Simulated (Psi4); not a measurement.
# C3HO (SMILES [CH]=C=C=O) at ROSCS-MP2/6-311G(d,p)

Aim: the vertical ionisation energy of C3HO at ROSCS-MP2/6-311G**, from 2 runs. Input form: a QCSchema input.

The calculation is run with Psi4 1.11.

## Step 1: Starting point

The species is C3HO (5 atoms), typed as a doublet with charge 0. As SMILES, `[CH]=C=C=O`. The coordinates come from a GFN2-xTB relaxation.

Bond lengths: C1–C2 1.252 Å, C2–C3 1.300 Å, C3–O4 1.172 Å, C1–H5 1.057 Å. Angles: C1–C2–C3 162.3°, C2–C3–O4 169.4°, C2–C1–H5 146.6°.

## Step 2: A single-point energy at ROSCS-MP2/6-311G(d,p)

Input file c3ho.json:

```json
{
 "schema_name": "qcschema_input",
 "schema_version": 1,
 "molecule": {
  "schema_name": "qcschema_molecule",
  "schema_version": 2,
  "symbols": ["C", "C", "C", "O", "H"],
  "geometry": [-0.42241048, 2.37313696, -0.51789834, -0.11706853, 0.06546011, -0.09539337, 0.75989667, -2.05908338, 0.77170746, 1.25623324, -4.14415049, 1.32817511, -1.47665089, 3.7646368, -1.48657195],
  "molecular_charge": 0,
  "molecular_multiplicity": 2
 },
 "driver": "energy",
 "model": {
  "method": "scs-mp2",
  "basis": "6-311G**"
 },
 "keywords": {
  "reference": "rohf",
  "scf_type": "pk",
  "freeze_core": true,
  "mp2_type": "df"
 }
}
```

Started as:

```bash
$ psi4 --qcschema c3ho.json -n 1 --memory 1600MB
```

stdout, shortened:

```text
[...]
  Running in c1 symmetry.
[...]
  Nuclear repulsion =   82.552425669854614
[...]
  Multiplicity = 2
[...]
  Nalpha       = 14
  Nbeta        = 13
[...]
   @ROHF iter   2:  -188.92210685485409   -3.44523e-02   2.33108e-03 DIIS
[...]
   @ROHF iter  17:  -188.94680133111834   -1.78147e-10   1.39493e-08 DIIS
[...]
	SCS-MP2 Total Energy (a.u.)        :  -189.51298862127319
	SOS-MP2 Total Energy (a.u.)        :  -189.49663440480128
	SCSN-MP2 Total Energy (a.u.)       :  -189.23226543714316
[...]
	SOS-PI-MP2 Total Energy (a.u.)     :  -189.53892925662279
[...]
	MP2 Total Energy (a.u.)            :  -189.53438725301709
[...]
```

The result, in JSON:

```text
{
 "driver": "energy",
 "model": {
  "method": "scs-mp2",
  "basis": "6-311G**"
 },
 "success": true,
 "return_result": -189.5129886212732,
 "properties": {
  "calcinfo_nbasis": 78,
  "calcinfo_nmo": 78,
  "calcinfo_nalpha": 14,
  "calcinfo_nbeta": 13,
  "calcinfo_natom": 5,
  "nuclear_repulsion_energy": 82.55242566985461,
  "return_energy": -189.5129886212732,
  "scf_one_electron_energy": -419.2712578250661,
  "scf_two_electron_energy": 147.77203082408974,
  "scf_dipole_moment": [-0.30816129884501375, 0.8287400234873874, -0.31452858661958705],
  "scf_total_energy": -188.94680133112175,
  "scf_iterations": 18,
  "mp2_same_spin_correlation_energy": -0.15898250308036832,
  "mp2_opposite_spin_correlation_energy": -0.4229485182150242,
  "mp2_singles_energy": -0.005654900599949964,
  "mp2_doubles_energy": -0.5819310212953925,
  "mp2_correlation_energy": -0.5875859218953394,
  "mp2_total_energy": -189.5343872530171
 }
}
```

Wall time 4.2 s (1 thread of Intel Xeon 6975P-C (Granite Rapids), shared host); peak memory 0.45 GiB.

## Step 3: The singlet cation

Input file input.json:

```json
{
 "schema_name": "qcschema_input",
 "schema_version": 1,
 "molecule": {
  "schema_name": "qcschema_molecule",
  "schema_version": 2,
  "symbols": ["C", "C", "C", "O", "H"],
  "geometry": [-0.42241048, 2.37313696, -0.51789834, -0.11706853, 0.06546011, -0.09539337, 0.75989667, -2.05908338, 0.77170746, 1.25623324, -4.14415049, 1.32817511, -1.47665089, 3.7646368, -1.48657195],
  "molecular_charge": 1,
  "molecular_multiplicity": 1
 },
 "driver": "energy",
 "model": {
  "method": "scs-mp2",
  "basis": "6-311G**"
 },
 "keywords": {
  "reference": "rhf",
  "scf_type": "pk",
  "freeze_core": true,
  "mp2_type": "df"
 }
}
```

Started as:

```bash
$ psi4 --qcschema input.json -n 1 --memory 1600MB
```

stdout, shortened:

```text
[...]
  Running in c1 symmetry.
[...]
  Nuclear repulsion =   82.552425669854614
[...]
  Multiplicity = 1
[...]
  Nalpha       = 13
  Nbeta        = 13
[...]
   @RHF iter   2:  -188.63604224900376   -3.53748e-02   3.86879e-03 ADIIS/DIIS
[...]
   @RHF iter  14:  -188.67023071781307   -2.97291e-11   1.48628e-08 DIIS
[...]
	SCS-MP2 Total Energy (a.u.)        :  -189.24773922350818
	SOS-MP2 Total Energy (a.u.)        :  -189.19415314427323
	SCSN-MP2 Total Energy (a.u.)       :  -188.95316521617761
[...]
	SOS-PI-MP2 Total Energy (a.u.)     :  -189.28147354868258
[...]
	MP2 Total Energy (a.u.)            :  -189.26759097756869
[...]
```

The result, in JSON:

```text
{
 "driver": "energy",
 "model": {
  "method": "scs-mp2",
  "basis": "6-311G**"
 },
 "success": true,
 "return_result": -189.24773922350818,
 "properties": {
  "calcinfo_nbasis": 78,
  "calcinfo_nmo": 78,
  "calcinfo_nalpha": 13,
  "calcinfo_nbeta": 13,
  "calcinfo_natom": 5,
  "nuclear_repulsion_energy": 82.55242566985461,
  "return_energy": -189.24773922350818,
  "scf_one_electron_energy": -411.44593449009994,
  "scf_two_electron_energy": 140.22327810242817,
  "scf_dipole_moment": [-0.43316310622242676, 1.7125800995474885, -0.48167604065259173],
  "scf_total_energy": -188.67023071781713,
  "scf_iterations": 15,
  "mp2_same_spin_correlation_energy": -0.16075823770480135,
  "mp2_opposite_spin_correlation_energy": -0.4366020220467457,
  "mp2_singles_energy": 0.0,
  "mp2_doubles_energy": -0.597360259751547,
  "mp2_correlation_energy": -0.5973602597515537,
  "mp2_total_energy": -189.2675909775687
 }
}
```

Run time: 2.3 s. Hardware: 1 thread of Intel Xeon 6975P-C (Granite Rapids), shared host; peak memory 0.34 GiB.

## Step 4: What came out

Level: ROSCS-MP2/6-311G**, 4 core orbitals frozen.

| quantity | value |
| --- | --- |
| doublet C3HO: total energy | -189.51299 Eh |
| doublet C3HO: correlation energy (4 core orbitals frozen) | -566.2 mEh |
| singlet cation: total energy | -189.24774 Eh |
| singlet cation: HOMO energy (Hartree–Fock orbitals) | -19.33 eV |
| singlet cation: LUMO energy (Hartree–Fock orbitals) | -6.80 eV |
| singlet cation: HOMO–LUMO gap (Hartree–Fock orbitals) | 12.53 eV |
| singlet cation: correlation energy (4 core orbitals frozen) | -577.5 mEh |
| vertical ionisation energy (to the singlet cation) | 7.218 eV |

**Reading.** The vertical ionisation energy comes to 7.22 eV (696 kJ/mol).
